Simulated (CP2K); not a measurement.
# NO2F (nitryl fluoride) at B3LYP/6-31G(d) (spherical functions)

What is the vertical ionisation energy of NO2F (nitryl fluoride) at B3LYP/6-31G* (spherical functions)? 

The results are computed with CP2K 2026.2.

3 further runs of the same task are left out: 2 that didn't finish, 1 set aside as unsound or not needed.

### 1 The structure to begin with

The species is NO2F (4 atoms), meant as a singlet with charge 0. SMILES: `O=[N+]([O-])F`. Geometry: relaxed at PBE0-D4/def2-TZVP.

Bond lengths: O1–N2 1.170 Å, N2–O3 1.170 Å, N2–F4 1.442 Å. Angles: O1–N2–O3 135.6°, O1–N2–F4 112.2°, O3–N2–F4 112.2°.

### 2 The energy at B3LYP/6-31G(d) (spherical functions)

File qs.inp:

```
&GLOBAL
  PROJECT qs
  RUN_TYPE ENERGY
  PRINT_LEVEL MEDIUM
&END GLOBAL

&FORCE_EVAL
  METHOD QS
  &DFT
    BASIS_SET_FILE_NAME ./6_31gs.basis
    POTENTIAL_FILE_NAME POTENTIAL
    &QS
      METHOD GAPW
      EPS_DEFAULT 1.0E-10
    &END QS
    &MGRID
      CUTOFF 280
      REL_CUTOFF 50
      NGRIDS 4
    &END MGRID
    &POISSON
      PERIODIC NONE
      POISSON_SOLVER MULTIPOLE
    &END POISSON
    &SCF
      SCF_GUESS ATOMIC
      EPS_SCF 1.0E-06
      MAX_SCF 30
      &OT
        MINIMIZER CG
        PRECONDITIONER FULL_ALL
      &END OT
      &OUTER_SCF
        EPS_SCF 1.0E-06
        MAX_SCF 8
      &END OUTER_SCF
    &END SCF
    &XC
      &XC_FUNCTIONAL
        &HYB_GGA_XC_B3LYP
        &END HYB_GGA_XC_B3LYP
      &END XC_FUNCTIONAL
      &HF
        FRACTION 0.2
        &SCREENING
          EPS_SCHWARZ 1.0E-10
        &END SCREENING
        &MEMORY
          MAX_MEMORY 1050
        &END MEMORY
      &END HF
    &END XC
    &PRINT
      &MOMENTS
        PERIODIC F
        REFERENCE COM
        MAX_MOMENT 1
      &END MOMENTS
      &MO_CUBES
        NLUMO 1
        NHOMO -1
        WRITE_CUBE F
      &END MO_CUBES
      &LOWDIN ON
      &END LOWDIN
      &HIRSHFELD OFF
      &END HIRSHFELD
    &END PRINT
  &END DFT
  &SUBSYS
    &CELL
      ABC 8.2 8.7 9
      PERIODIC NONE
    &END CELL
    &COORD
      UNIT bohr
      O      0.3558165     0.8880390     2.1169657
      N      0.1506490    -0.1356823     0.1684502
      O      0.9006057    -2.0195125    -0.7122000
      F     -1.4070712     1.2671559    -1.5732159
    &END COORD
    &TOPOLOGY
      &CENTER_COORDINATES
      &END CENTER_COORDINATES
    &END TOPOLOGY
    &KIND O
      BASIS_SET 6-31Gs
      POTENTIAL ALL
      LEBEDEV_GRID 194
      RADIAL_GRID 100
    &END KIND
    &KIND N
      BASIS_SET 6-31Gs
      POTENTIAL ALL
      LEBEDEV_GRID 194
      RADIAL_GRID 100
    &END KIND
    &KIND F
      BASIS_SET 6-31Gs
      POTENTIAL ALL
      LEBEDEV_GRID 194
      RADIAL_GRID 100
    &END KIND
  &END SUBSYS
&END FORCE_EVAL
```

On the command line:

```bash
OMP_NUM_THREADS=1 cp2k.psmp qs.inp > qs.out
```

Standard output:

```text
CP2K| version string:                                       CP2K version 2026.2
[...]
 GLOBAL| Method name                                                        CP2K
[...]
 GLOBAL| Run type                                                         ENERGY
[...]
 DFT| Spin restricted Kohn-Sham (RKS) calculation                            RKS
 DFT| Multiplicity                                                             1
[...]
 DFT| Charge                                                                   0
[...]
 FUNCTIONAL| HYB_GGA_XC_B3LYP:
[...]
 QS| Method:                                                                GAPW
[...]
 QS| Density cutoff [a.u.]:                                                140.0
[...]
 QS| Relative density cutoff [a.u.]:                                        25.0
[...]
                             - Atoms:                                          4
[...]
                             - Spherical basis functions:                     56
[...]
 Number of electrons:                                                         32
[...]
     1 OT CG       0.15E+00    1.9     0.24530100      -298.7542940992 -2.99E+02
[...]
    26 OT CG       0.23E+00    0.7     0.00000067      -304.8736636720 -1.40E-10
  *** SCF run converged in    26 steps ***
[...]
  Overlap energy of the core charge distribution:               0.00000032313024
  Self energy of the core charge distribution:               -298.18320688371989
  Core Hamiltonian energy:                                    -24.98923625021833
  Hartree energy:                                              49.10300906274943
  Exchange-correlation energy:                                -10.70360840510257
  Hartree-Fock Exchange energy:                                -6.59041566813306
[...]
                     Mulliken Population Analysis
 #  Atom  Element  Kind  Atomic population                           Net charge
       1     O        1          8.275996                             -0.275996
       2     N        2          6.184840                              0.815160
       3     O        1          8.275997                             -0.275997
       4     F        3          9.263166                             -0.263166
 # Total charge                             32.000000                 -0.000000
[...]
  Dipole moment [Debye]
    X=  0.8601653E-01 Y= -0.7682326E-01 Z=  0.9520522E-01  Total=      0.1495483
[...]
 HOMO - LUMO gap [eV] :    7.257554
 ENERGY| Total FORCE_EVAL ( QS ) energy [hartree]           -304.873663672001612
[...]
```

It took 32 s on 1 thread of Arm Neoverse V2, shared host; peak memory 0.44 GiB.

### 3 The doublet cation at the same level

File calc.inp:

```
&GLOBAL
  PROJECT calc
  RUN_TYPE ENERGY
  PRINT_LEVEL MEDIUM
&END GLOBAL
&FORCE_EVAL
  METHOD QUICKSTEP
  &DFT
    BASIS_SET_FILE_NAME ./6_31gs.basis
    POTENTIAL_FILE_NAME POTENTIAL
    CHARGE 1
    MULTIPLICITY 2
    LSD T
    ! Quickstep
    &QS
      METHOD GAPW
      EPS_DEFAULT 1.0E-10
    &END QS
    ! real-space grids
    &MGRID
      CUTOFF 280
      REL_CUTOFF 50
      NGRIDS 4
    &END MGRID
    &POISSON
      PERIODIC NONE
      POISSON_SOLVER MULTIPOLE
    &END POISSON
    ! SCF settings
    &SCF
      SCF_GUESS ATOMIC
      EPS_SCF 1.0E-07
      MAX_SCF 100
      ADDED_MOS 5
      &DIAGONALIZATION
        ALGORITHM STANDARD
      &END DIAGONALIZATION
      &MIXING
        METHOD DIRECT_P_MIXING
        ALPHA 0.4
      &END MIXING
    &END SCF
    &XC
      &XC_FUNCTIONAL
        &HYB_GGA_XC_B3LYP
        &END HYB_GGA_XC_B3LYP
      &END XC_FUNCTIONAL
      &HF
        FRACTION 0.2
        &SCREENING
          EPS_SCHWARZ 1.0E-10
          SCREEN_ON_INITIAL_P F
        &END SCREENING
        &INTERACTION_POTENTIAL
          POTENTIAL_TYPE COULOMB
        &END INTERACTION_POTENTIAL
        &MEMORY
          MAX_MEMORY 1050
        &END MEMORY
      &END HF
    &END XC
    &PRINT
      &MOMENTS
        PERIODIC F
        REFERENCE COM
        MAX_MOMENT 1
      &END MOMENTS
      &MO ON
        ENERGIES T
        OCCUPATION_NUMBERS T
        NDIGITS 6
        &EACH
          QS_SCF 0
        &END EACH
        ADD_LAST NUMERIC
      &END MO
      &LOWDIN ON
      &END LOWDIN
      &HIRSHFELD OFF
      &END HIRSHFELD
    &END PRINT
  &END DFT
  &SUBSYS
    ! box in angstrom
    &CELL
      ABC [angstrom] 8.2 8.7 9
      PERIODIC NONE
    &END CELL
    &COORD
      O      0.188290     0.469930     1.120250
      N      0.079720    -0.071800     0.089140
      O      0.476580    -1.068680    -0.376880
      F     -0.744590     0.670550    -0.832510
    &END COORD
    &TOPOLOGY
      &CENTER_COORDINATES
      &END CENTER_COORDINATES
    &END TOPOLOGY
    &KIND O
      BASIS_SET 6-31Gs
      POTENTIAL ALL
      LEBEDEV_GRID 194
      RADIAL_GRID 100
    &END KIND
    &KIND N
      BASIS_SET 6-31Gs
      POTENTIAL ALL
      LEBEDEV_GRID 194
      RADIAL_GRID 100
    &END KIND
    &KIND F
      BASIS_SET 6-31Gs
      POTENTIAL ALL
      LEBEDEV_GRID 194
      RADIAL_GRID 100
    &END KIND
  &END SUBSYS
&END FORCE_EVAL
```

On the command line:

```bash
OMP_NUM_THREADS=1 cp2k.psmp calc.inp > calc.out
```

Standard output:

```text
CP2K| version string:                                       CP2K version 2026.2
[...]
 GLOBAL| Method name                                                        CP2K
[...]
 GLOBAL| Run type                                                         ENERGY
[...]
 DFT| Spin unrestricted (spin-polarized) Kohn-Sham calculation               UKS
 DFT| Multiplicity                                                             2
[...]
 DFT| Charge                                                                   1
[...]
 FUNCTIONAL| HYB_GGA_XC_B3LYP:
[...]
 QS| Method:                                                                GAPW
[...]
 QS| Density cutoff [a.u.]:                                                140.0
[...]
 QS| Relative density cutoff [a.u.]:                                        25.0
[...]
                             - Atoms:                                          4
[...]
                             - Spherical basis functions:                     56
[...]
 Number of electrons:                                                         16
[...]
     1 P_Mix/Diag. 0.40E+00    2.7     0.23964657      -300.1161158350 -3.00E+02
[...]
    43 DIIS/Diag.  0.14E-06    1.2     0.00000008      -304.3891018191  7.39E-13
  *** SCF run converged in    43 steps ***
[...]
  Overlap energy of the core charge distribution:               0.00000032313019
  Self energy of the core charge distribution:               -298.18320688371989
  Core Hamiltonian energy:                                    -25.79605562662631
  Hartree energy:                                              49.89184432192253
  Exchange-correlation energy:                                -10.33193846856817
  Hartree-Fock Exchange energy:                                -6.48155662198177
[...]
  Ideal and single determinant S**2 :                    0.750000       0.764341
[...]
                     Mulliken Population Analysis
 #  Atom  Element  Kind  Atomic population (alpha,beta) Net charge  Spin moment
       1     O        1         4.220722     3.728466     0.050812     0.492256
       2     N        2         2.970607     3.077906     0.951486    -0.107299
       3     O        1         4.220866     3.728385     0.050749     0.492480
       4     F        3         4.587805     4.465242    -0.053047     0.122562
 # Total charge and spin       16.000000    15.000000     1.000000     1.000000
[...]
  Dipole moment [Debye]
    X=  0.6216804E+00 Y= -0.5593639E+00 Z=  0.6928004E+00  Total=      1.0859774
 ENERGY| Total FORCE_EVAL ( QS ) energy [hartree]           -304.389101819113534
[...]
```

It took 56 s on 1 thread of Arm Neoverse V2, shared host; peak memory 0.53 GiB.

### 4 Results

Level: B3LYP/6-31G* (spherical functions).

```
                                          quantity          value
                        singlet NO2F: total energy  -304.87366 Eh
                       singlet NO2F: dipole moment         0.15 D
                         singlet NO2F: HOMO energy       -9.70 eV
                         singlet NO2F: LUMO energy       -2.44 eV
                       singlet NO2F: HOMO–LUMO gap        7.26 eV
                      doublet cation: total energy  -304.38910 Eh
doublet cation: HOMO energy (highest over α and β)      -19.57 eV
 doublet cation: LUMO energy (lowest over α and β)      -16.66 eV
                              doublet cation: ⟨S²⟩          0.764
vertical ionisation energy (to the doublet cation)      13.186 eV
```

Removing an electron at fixed nuclei costs 13.19 eV (304 kcal/mol). −ε(HOMO) before ionisation, 9.70 eV, is 3.49 eV below this ionisation energy.
